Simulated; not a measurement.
in.yaml

```yaml
crystal:
  periodic: [false, false, false]
  atoms:
    - {symbol: H, position_ang: [0.000000, 0.000000, -1.052000]}
    - {symbol: H, position_ang: [0.000000, 0.000000, -0.307000]}
    - {symbol: Cl, position_ang: [0.000000, 0.000000, 1.359000]}
basis:
  gaussian: {orbitals: STO-3G}
magnetization: {spin_polarized: false, initial_magnetization: 1}
correlation: {method: sc_nevpt2, electrons: all, active_space: {window: {electrons: 3, orbitals: 3}, states: [{multiplicity: 2, weights: [1, 1]}], root: 2}}
```

```sh
$ dft run in.yaml --threads 1 --pin off --events-out ev --progress --plain --max-ram 2393MiB
```

Question: How does this run end?

Answer: Refused. The input was made wrong on purpose (root beyond the states), so the run isn't a sound calculation of what was asked.
```
Error: the active space averages no state 2, counted from zero
```

Time and hardware: the calculation behind this (3 atoms in its input) lasted 0.03 s of wall time on one thread of Intel Xeon Platinum 8488C. The host was shared, so the time is rough. The program was a development build.
